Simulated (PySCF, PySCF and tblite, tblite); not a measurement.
# C₄H₁₀O: conformers and averaged spectra, part 2 of 3

PySCF and tblite. Atoms count from 0. The steps go on from the part before.

### Step 8. Shieldings, conformer 3: wB97X-D/pcSseg-1 in chloroform

Job settings and geometry (Å):

```
{"job": {"xc": "wB97X-D", "basis": "pcSseg-1", "solvent": "chloroform", "kind": "nmr", "pop": false}, "charge": 0, "multiplicity": 1}
C      1.739996     0.685992     0.269089
C      0.850150    -0.232781    -0.558457
C     -0.107932    -1.032202     0.331137
O     -0.975106    -0.240185     1.110931
C     -2.011279     0.377676     0.392229
H      1.127268     1.337016     0.887833
H      2.364975     1.299921    -0.375279
H      2.383308     0.102212     0.923442
H      1.459368    -0.941807    -1.121921
H      0.277742     0.356908    -1.277311
H     -0.693489    -1.728790    -0.289603
H      0.468205    -1.610632     1.058502
H     -2.660947     0.843363     1.131367
H     -2.586284    -0.358049    -0.184869
H     -1.640389     1.149349    -0.291638
```

Standard output:

```text
coarse grid: 11632 points
cycle   1  E = -233.4498445769  dE =  5.130e-01  |g| = 5.575e-01  |ddm| = 3.069e+00
cycle   2  E = -233.4449697856  dE =  4.875e-03  |g| = 6.183e-01  |ddm| = 7.150e-01
cycle   3  E = -233.5077865129  dE = -6.282e-02  |g| = 4.191e-02  |ddm| = 3.817e-01
cycle   4  E = -233.5081017140  dE = -3.152e-04  |g| = 1.678e-02  |ddm| = 3.483e-02
cycle   5  E = -233.5081670568  dE = -6.534e-05  |g| = 3.765e-03  |ddm| = 1.482e-02
cycle   6  E = -233.5081707477  dE = -3.691e-06  |g| = 3.642e-04  |ddm| = 3.472e-03
final grid: 109760 points
cycle   7  E = -233.5541957182  dE = -2.662e-04  |g| = 7.456e-03  |ddm| = 4.112e-02
cycle   8  E = -233.5542029126  dE = -7.194e-06  |g| = 6.031e-03  |ddm| = 9.906e-03
cycle   9  E = -233.5542104816  dE = -7.569e-06  |g| = 9.315e-04  |ddm| = 3.784e-03
cycle  10  E = -233.5542106216  dE = -1.399e-07  |g| = 5.785e-04  |ddm| = 1.019e-03
cycle  11  E = -233.5542106882  dE = -6.658e-08  |g| = 4.641e-05  |ddm| = 5.279e-04
cycle  12  E = -233.5542106893  dE = -1.126e-09  |g| = 2.027e-05  |ddm| = 1.227e-04
cycle  13  E = -233.5542106894  dE = -1.241e-10  |g| = 4.442e-06  |ddm| = 3.219e-05
converged SCF energy = -233.5542106894

GIAO shielding tensors (ppm)
atom      isotropic    diamagn.    paramagn.     s11        s22        s33       span
  0 C      175.162     247.508     -72.346    160.950    177.068    187.466     26.516
  1 C      164.870     249.379     -84.509    149.907    168.391    176.313     26.406
  2 C      111.291     245.364    -134.073     82.324     98.440    153.108     70.784
  3 O      334.044     397.033     -62.989    313.970    326.990    361.173     47.204
  4 C      129.302     245.224    -115.922     92.640    112.155    183.110     90.471
  5 H       30.511      31.123      -0.612     25.417     30.620     35.495     10.077
  6 H       30.819      29.190       1.629     26.224     28.164     38.068     11.843
  7 H       31.122      29.904       1.218     27.130     28.474     37.763     10.633
  8 H       30.797      31.207      -0.410     25.858     29.096     37.439     11.581
  9 H       29.870      32.650      -2.780     25.838     29.377     34.394      8.556
 10 H       28.271      31.111      -2.840     23.369     28.530     32.914      9.545
 11 H       28.066      30.776      -2.710     23.269     27.707     33.223      9.955
 12 H       28.042      28.633      -0.590     24.102     25.570     34.455     10.353
 13 H       28.849      29.435      -0.586     25.192     26.342     35.011      9.819
 14 H       28.175      30.991      -2.816     23.683     26.998     33.844     10.161
```

It took 11 s on 1 thread of Arm Neoverse V2, shared host; peak memory 0.81 GiB.

In short: HOMO -9.18 eV, LUMO 3.45 eV; dipole 1.68 D.

### Step 9. Single-point energy, conformer 3: PBE0/def2-TZVP in chloroform

Changed since step 8:

```diff
@@ -1,2 +1,2 @@
-{"job": {"xc": "wB97X-D", "basis": "pcSseg-1", "solvent": "chloroform", "kind": "nmr", "pop": false}, "charge": 0, "multiplicity": 1}
+{"job": {"xc": "PBE0", "basis": "def2-TZVP", "solvent": "chloroform", "kind": "sp"}, "charge": 0, "multiplicity": 1}
 C      1.739996     0.685992     0.269089
```

Standard output:

```text
coarse grid: 11632 points
cycle   1  E = -233.4070834212  dE =  3.364e-01  |g| = 5.730e-01  |ddm| = 2.509e+00
cycle   2  E = -233.3494026761  dE =  5.768e-02  |g| = 8.102e-01  |ddm| = 1.202e+00
cycle   3  E = -233.4725980525  dE = -1.232e-01  |g| = 8.245e-02  |ddm| = 8.245e-01
cycle   4  E = -233.4736479496  dE = -1.050e-03  |g| = 3.448e-02  |ddm| = 6.303e-02
cycle   5  E = -233.4739101161  dE = -2.622e-04  |g| = 5.346e-03  |ddm| = 2.445e-02
cycle   6  E = -233.4739160898  dE = -5.974e-06  |g| = 8.725e-04  |ddm| = 4.459e-03
final grid: 109760 points
cycle   7  E = -233.4648850779  dE = -6.473e-05  |g| = 1.124e-02  |ddm| = 5.794e-02
cycle   8  E = -233.4648660609  dE =  1.902e-05  |g| = 1.521e-02  |ddm| = 1.523e-02
cycle   9  E = -233.4649101554  dE = -4.409e-05  |g| = 1.500e-03  |ddm| = 8.621e-03
cycle  10  E = -233.4649105838  dE = -4.283e-07  |g| = 2.476e-04  |ddm| = 1.382e-03
cycle  11  E = -233.4649105972  dE = -1.343e-08  |g| = 5.245e-05  |ddm| = 2.900e-04
cycle  12  E = -233.4649105978  dE = -5.531e-10  |g| = 1.921e-05  |ddm| = 5.346e-05
converged SCF energy = -233.4649105978
```

It took 8.7 s on 1 thread of Arm Neoverse V2, shared host; peak memory 0.77 GiB.

Key values: HOMO -7.28 eV, LUMO 1.39 eV; dipole 1.56 D.

### Step 10. Shieldings, conformer 4: wB97X-D/pcSseg-1 in chloroform

Job settings and geometry (Å):

```
{"job": {"xc": "wB97X-D", "basis": "pcSseg-1", "solvent": "chloroform", "kind": "nmr", "pop": false}, "charge": 0, "multiplicity": 1}
C     -2.272307    -0.375184    -0.237638
C     -1.072859     0.111291     0.564200
C      0.225675    -0.040698    -0.219132
O      1.294283     0.425001     0.574147
C      2.538546     0.324561    -0.063657
H     -2.372951     0.192905    -1.159865
H     -3.185612    -0.257651     0.339652
H     -2.160212    -1.426330    -0.494298
H     -0.984794    -0.455439     1.492040
H     -1.196571     1.162414     0.828081
H      0.387429    -1.098304    -0.485091
H      0.174036     0.536331    -1.157102
H      3.279867     0.708586     0.634260
H      2.563991     0.918304    -0.987004
H      2.777066    -0.717798    -0.313343
```

Standard output:

```text
coarse grid: 11632 points
cycle   1  E = -233.4523915601  dE =  5.135e-01  |g| = 5.597e-01  |ddm| = 3.069e+00
cycle   2  E = -233.4477770405  dE =  4.615e-03  |g| = 6.204e-01  |ddm| = 7.377e-01
cycle   3  E = -233.5107927738  dE = -6.302e-02  |g| = 4.035e-02  |ddm| = 3.851e-01
cycle   4  E = -233.5110874377  dE = -2.947e-04  |g| = 1.652e-02  |ddm| = 3.333e-02
cycle   5  E = -233.5111507628  dE = -6.333e-05  |g| = 3.481e-03  |ddm| = 1.441e-02
cycle   6  E = -233.5111538936  dE = -3.131e-06  |g| = 3.483e-04  |ddm| = 2.911e-03
final grid: 109760 points
cycle   7  E = -233.5555118416  dE = -1.537e-04  |g| = 4.786e-03  |ddm| = 3.618e-02
cycle   8  E = -233.5555140821  dE = -2.240e-06  |g| = 4.560e-03  |ddm| = 7.302e-03
cycle   9  E = -233.5555176683  dE = -3.586e-06  |g| = 6.362e-04  |ddm| = 2.736e-03
cycle  10  E = -233.5555177449  dE = -7.653e-08  |g| = 2.986e-04  |ddm| = 8.784e-04
cycle  11  E = -233.5555177667  dE = -2.187e-08  |g| = 2.987e-05  |ddm| = 3.488e-04
cycle  12  E = -233.5555177671  dE = -4.209e-10  |g| = 1.119e-05  |ddm| = 8.818e-05
converged SCF energy = -233.5555177671

GIAO shielding tensors (ppm)
atom      isotropic    diamagn.    paramagn.     s11        s22        s33       span
  0 C      175.783     246.707     -70.924    168.807    170.163    188.379     19.572
  1 C      159.746     247.275     -87.530    144.341    162.738    172.158     27.817
  2 C      107.834     247.987    -140.153     70.634     91.009    161.859     91.225
  3 O      315.941     398.689     -82.748    286.134    322.474    339.215     53.081
  4 C      125.590     243.485    -117.895     95.481     97.766    183.523     88.042
  5 H       31.004      29.778       1.225     26.695     29.129     37.187     10.491
  6 H       30.626      27.928       2.697     26.167     27.909     37.800     11.633
  7 H       31.004      29.809       1.195     26.694     29.132     37.185     10.491
  8 H       30.226      31.632      -1.406     25.838     29.753     35.086      9.247
  9 H       30.226      31.599      -1.372     25.838     29.753     35.088      9.251
 10 H       28.474      33.015      -4.541     24.941     28.937     31.543      6.602
 11 H       28.473      32.988      -4.515     24.939     28.932     31.549      6.610
 12 H       27.918      28.130      -0.212     23.936     25.460     34.358     10.422
 13 H       28.380      29.115      -0.735     24.755     26.072     34.313      9.558
 14 H       28.379      29.142      -0.763     24.752     26.074     34.311      9.559
```

It took 11 s on 1 thread of Arm Neoverse V2, shared host; peak memory 0.81 GiB.

In short: HOMO -9.24 eV, LUMO 3.55 eV; dipole 1.53 D.

### Step 11. Single-point energy, conformer 4: PBE0/def2-TZVP in chloroform

Changed since step 10:

```diff
@@ -1,2 +1,2 @@
-{"job": {"xc": "wB97X-D", "basis": "pcSseg-1", "solvent": "chloroform", "kind": "nmr", "pop": false}, "charge": 0, "multiplicity": 1}
+{"job": {"xc": "PBE0", "basis": "def2-TZVP", "solvent": "chloroform", "kind": "sp"}, "charge": 0, "multiplicity": 1}
 C     -2.272307    -0.375184    -0.237638
```

Standard output:

```text
coarse grid: 11632 points
cycle   1  E = -233.4117891517  dE =  3.374e-01  |g| = 5.682e-01  |ddm| = 2.494e+00
cycle   2  E = -233.3559533537  dE =  5.584e-02  |g| = 8.033e-01  |ddm| = 1.499e+00
cycle   3  E = -233.4760002708  dE = -1.200e-01  |g| = 8.311e-02  |ddm| = 1.033e+00
cycle   4  E = -233.4770949836  dE = -1.095e-03  |g| = 3.373e-02  |ddm| = 6.459e-02
cycle   5  E = -233.4773502398  dE = -2.553e-04  |g| = 4.295e-03  |ddm| = 2.399e-02
cycle   6  E = -233.4773538924  dE = -3.653e-06  |g| = 1.185e-03  |ddm| = 3.174e-03
final grid: 109760 points
cycle   7  E = -233.4672604074  dE = -6.424e-05  |g| = 1.108e-02  |ddm| = 5.063e-02
cycle   8  E = -233.4672406307  dE =  1.978e-05  |g| = 1.529e-02  |ddm| = 1.524e-02
cycle   9  E = -233.4672836483  dE = -4.302e-05  |g| = 1.465e-03  |ddm| = 1.038e-02
cycle  10  E = -233.4672840740  dE = -4.257e-07  |g| = 2.130e-04  |ddm| = 1.625e-03
cycle  11  E = -233.4672840844  dE = -1.036e-08  |g| = 4.948e-05  |ddm| = 2.127e-04
cycle  12  E = -233.4672840849  dE = -5.251e-10  |g| = 1.770e-05  |ddm| = 4.495e-05
converged SCF energy = -233.4672840849
```

Wall time 8.3 s (1 thread of Arm Neoverse V2, shared host); peak memory 0.78 GiB.

Key values: HOMO -7.35 eV, LUMO 1.42 eV; dipole 1.33 D.

### Step 12. Couplings, conformer 1: B3LYP/6-31G*+pcJ-1

Job settings and geometry (Å):

```
{"job": {"xc": "B3LYP", "basis": {"default": "6-31G*", "H": "pcJ-1"}, "nuclei": ["H", "F", "P", "Si", "B"], "kind": "j"}, "charge": 0, "multiplicity": 1}
C     -2.166561     0.064996     0.076532
C     -0.737201    -0.439035     0.225438
C      0.190274     0.223870    -0.797480
O      1.493439    -0.312269    -0.833280
C      2.291068     0.007862     0.277969
H     -2.812329    -0.400998     0.816661
H     -2.553607    -0.166999    -0.912995
H     -2.207366     1.143318     0.215373
H     -0.704201    -1.519809     0.074939
H     -0.382839    -0.227275     1.236292
H     -0.204487     0.063136    -1.804599
H      0.234531     1.308172    -0.607959
H      1.951019    -0.495744     1.189787
H      2.306227     1.090710     0.455598
H      3.297619    -0.331945     0.040136
```

Standard output:

```text
coarse grid: 11632 points
cycle   1  E = -233.6233127154  dE =  3.284e-01  |g| = 6.239e-01  |ddm| = 2.940e+00
cycle   2  E = -233.5386199055  dE =  8.469e-02  |g| = 9.119e-01  |ddm| = 1.433e+00
cycle   3  E = -233.7067806031  dE = -1.682e-01  |g| = 9.722e-02  |ddm| = 9.308e-01
cycle   4  E = -233.7084799615  dE = -1.699e-03  |g| = 3.719e-02  |ddm| = 9.733e-02
cycle   5  E = -233.7088106685  dE = -3.307e-04  |g| = 4.661e-03  |ddm| = 3.351e-02
cycle   6  E = -233.7088151804  dE = -4.512e-06  |g| = 1.452e-03  |ddm| = 4.634e-03
final grid: 109760 points
cycle   7  E = -233.6683707452  dE = -3.774e-05  |g| = 6.956e-03  |ddm| = 2.090e-02
cycle   8  E = -233.6683641885  dE =  6.557e-06  |g| = 8.696e-03  |ddm| = 1.272e-02
cycle   9  E = -233.6683830799  dE = -1.889e-05  |g| = 8.753e-04  |ddm| = 7.269e-03
cycle  10  E = -233.6683832220  dE = -1.421e-07  |g| = 2.140e-04  |ddm| = 9.163e-04
cycle  11  E = -233.6683832303  dE = -8.280e-09  |g| = 4.267e-05  |ddm| = 1.799e-04
cycle  12  E = -233.6683832307  dE = -3.907e-10  |g| = 1.454e-05  |ddm| = 4.371e-05
converged SCF energy = -233.6683832307

Indirect spin-spin couplings (Hz)
  i      j    bonds     total        FC       PSO       DSO        SD
  5 H    6 H    2    -13.976   -13.419     2.227    -2.784         -
  5 H    7 H    2    -14.161   -13.611     2.224    -2.773         -
  5 H    8 H    3      3.706     3.867     0.400    -0.561         -
  5 H    9 H    3      4.106     4.217     0.324    -0.435         -
  5 H   10 H    4     -0.782    -0.334     1.075    -1.523         -
  5 H   11 H    4     -0.948    -0.515     1.034    -1.468         -
  5 H   13 H    6     -0.230    -0.012     0.539    -0.757         -
  6 H    7 H    2    -13.259   -12.740     2.161    -2.681         -
  6 H    8 H    3      4.220     4.342     0.374    -0.496         -
  6 H    9 H    3     14.446    15.374     1.935    -2.863         -
  6 H   10 H    4      0.203    -0.261    -0.983     1.446         -
  6 H   11 H    4     -0.385    -0.216     0.428    -0.597         -
  6 H   13 H    6     -0.260    -0.009     0.607    -0.858         -
  7 H    8 H    3     15.122    16.055     1.949    -2.882         -
  7 H    9 H    3      3.760     3.886     0.381    -0.507         -
  7 H   10 H    4     -0.328    -0.236     0.273    -0.364         -
  7 H   11 H    4      0.174    -0.253    -0.914     1.342         -
  7 H   14 H    6     -0.297     0.005     0.691    -0.993         -
  8 H    9 H    2    -12.253   -11.961     1.789    -2.080         -
  8 H   10 H    3      3.711     3.778     0.337    -0.404         -
  8 H   11 H    3     11.095    12.020     1.837    -2.763         -
  8 H   12 H    5      0.159    -0.006    -0.378     0.543         -
  8 H   13 H    5     -0.418    -0.021     0.914    -1.311         -
  8 H   14 H    5     -0.258     0.073     0.697    -1.028         -
  9 H   10 H    3     12.737    13.686     1.838    -2.787         -
  9 H   11 H    3      5.132     5.121     0.135    -0.124         -
  9 H   12 H    5      0.539    -0.189    -1.753     2.481         -
  9 H   14 H    5     -0.380    -0.031     0.735    -1.085         -
 10 H   11 H    2    -11.929   -11.551     1.564    -1.942         -
 10 H   12 H    4     -1.275    -0.577     1.399    -2.097         -
 10 H   13 H    4     -0.828    -0.255     1.161    -1.735         -
 10 H   14 H    4     -0.471     0.146     1.404    -2.021         -
 11 H   12 H    4      0.215     0.481     0.552    -0.818         -
 11 H   13 H    4      0.700     0.121    -1.234     1.813         -
 11 H   14 H    4     -0.895    -0.308     1.182    -1.769         -
 12 H   13 H    2     -8.410    -7.870     1.865    -2.405         -
 12 H   14 H    2    -11.645   -11.049     1.982    -2.578         -
 13 H   14 H    2    -12.521   -11.889     1.979    -2.611         -
```

It took 12 s on 1 thread of Arm Neoverse V2, shared host; peak memory 0.79 GiB.

This run: HOMO -6.74 eV, LUMO 1.40 eV; dipole 1.23 D.

### Step 13. Couplings, conformer 2: B3LYP/6-31G*+pcJ-1

Job settings and geometry (Å):

```
{"job": {"xc": "B3LYP", "basis": {"default": "6-31G*", "H": "pcJ-1"}, "nuclei": ["H", "F", "P", "Si", "B"], "kind": "j"}, "charge": 0, "multiplicity": 1}
C     -1.965877     0.352473     0.401611
C     -1.158614    -0.743060    -0.282880
C      0.255662    -0.278059    -0.612689
O      0.960211    -0.060384     0.589355
C      2.270653     0.389307     0.385067
H     -1.451100     0.676252     1.301742
H     -2.952447    -0.014554     0.673781
H     -2.085100     1.209477    -0.258100
H     -1.648353    -1.051287    -1.208513
H     -1.087723    -1.609532     0.375870
H      0.775103    -1.041338    -1.215628
H      0.222697     0.652766    -1.202320
H      2.858986    -0.339796    -0.187789
H      2.715171     0.518307     1.369929
H      2.286318     1.347418    -0.151349
```

Standard output:

```text
coarse grid: 11632 points
cycle   1  E = -233.6233670235  dE =  3.384e-01  |g| = 6.320e-01  |ddm| = 2.935e+00
cycle   2  E = -233.5146133745  dE =  1.088e-01  |g| = 9.740e-01  |ddm| = 1.505e+00
cycle   3  E = -233.7096982973  dE = -1.951e-01  |g| = 9.364e-02  |ddm| = 9.962e-01
cycle   4  E = -233.7112434793  dE = -1.545e-03  |g| = 3.780e-02  |ddm| = 9.225e-02
cycle   5  E = -233.7115826818  dE = -3.392e-04  |g| = 5.065e-03  |ddm| = 3.253e-02
cycle   6  E = -233.7115882033  dE = -5.521e-06  |g| = 1.412e-03  |ddm| = 5.018e-03
final grid: 109760 points
cycle   7  E = -233.6711130334  dE = -3.471e-05  |g| = 6.921e-03  |ddm| = 1.933e-02
cycle   8  E = -233.6711069854  dE =  6.048e-06  |g| = 8.567e-03  |ddm| = 1.221e-02
cycle   9  E = -233.6711251224  dE = -1.814e-05  |g| = 6.770e-04  |ddm| = 6.824e-03
cycle  10  E = -233.6711252040  dE = -8.165e-08  |g| = 2.248e-04  |ddm| = 7.523e-04
cycle  11  E = -233.6711252135  dE = -9.462e-09  |g| = 4.946e-05  |ddm| = 2.068e-04
cycle  12  E = -233.6711252140  dE = -5.347e-10  |g| = 1.316e-05  |ddm| = 4.482e-05
converged SCF energy = -233.6711252140

Indirect spin-spin couplings (Hz)
  i      j    bonds     total        FC       PSO       DSO        SD
  5 H    6 H    2    -13.784   -13.253     2.175    -2.706         -
  5 H    7 H    2    -13.395   -12.908     2.076    -2.563         -
  5 H    8 H    3     14.969    15.906     1.948    -2.886         -
  5 H    9 H    3      3.696     3.802     0.342    -0.448         -
  5 H   10 H    4     -1.125    -0.544     1.203    -1.784         -
  5 H   11 H    4     -0.386    -0.279     0.193    -0.301         -
  5 H   12 H    6     -0.252     0.069     0.732    -1.052         -
  6 H    7 H    2    -13.627   -13.093     2.208    -2.742         -
  6 H    8 H    3      3.424     3.612     0.471    -0.658         -
  6 H    9 H    3      3.722     3.827     0.336    -0.440         -
  6 H   10 H    4      1.085     1.572     1.236    -1.723         -
  6 H   11 H    4     -0.640    -0.178     1.079    -1.541         -
  6 H   12 H    6     -0.228     0.115     0.800    -1.143         -
  6 H   13 H    6     -0.189     0.102     0.661    -0.952         -
  6 H   14 H    6     -0.299     0.001     0.689    -0.989         -
  7 H    8 H    3      4.262     4.383     0.386    -0.507         -
  7 H    9 H    3     13.898    14.829     1.948    -2.879         -
  7 H   10 H    4     -0.626    -0.169     0.995    -1.452         -
  7 H   11 H    4      0.152    -0.292    -0.981     1.425         -
  7 H   12 H    6     -0.298    -0.006     0.678    -0.970         -
  7 H   13 H    6     -0.255     0.002     0.561    -0.818         -
  8 H    9 H    2    -13.901   -13.522     1.922    -2.301         -
  8 H   10 H    3      3.473     3.429     0.077    -0.033         -
  8 H   11 H    3      1.249     1.341     0.385    -0.477         -
  8 H   12 H    5     -0.431    -0.146     0.675    -0.960         -
  8 H   13 H    5     -0.293     0.149     1.022    -1.463         -
  8 H   14 H    5     -0.470    -0.151     0.753    -1.072         -
  9 H   10 H    3      2.914     3.009     0.335    -0.430         -
  9 H   11 H    3     11.543    12.484     1.859    -2.800         -
  9 H   12 H    5     -0.245    -0.011     0.486    -0.720         -
  9 H   13 H    5     -0.382    -0.090     0.637    -0.930         -
  9 H   14 H    5     -0.344     0.091     0.976    -1.412         -
 10 H   11 H    2     -8.686    -8.376     1.540    -1.850         -
 10 H   12 H    4      0.601     0.156    -1.005     1.451         -
 10 H   13 H    4     -1.077    -0.446     1.267    -1.897         -
 10 H   14 H    4      0.490     0.720     0.547    -0.777         -
 11 H   12 H    4      0.523     0.723     0.480    -0.680         -
 11 H   13 H    4     -1.042    -0.413     1.253    -1.881         -
 11 H   14 H    4      0.579     0.110    -1.063     1.532         -
 12 H   13 H    2    -11.715   -11.077     2.017    -2.655         -
 12 H   14 H    2     -8.862    -8.320     1.907    -2.449         -
 13 H   14 H    2    -11.730   -11.092     2.014    -2.652         -
```

Wall time 12 s (1 thread of Arm Neoverse V2, shared host); peak memory 0.79 GiB.

This run: HOMO -6.86 eV, LUMO 1.45 eV; dipole 1.07 D.

(Continued in part 3 of 3.)
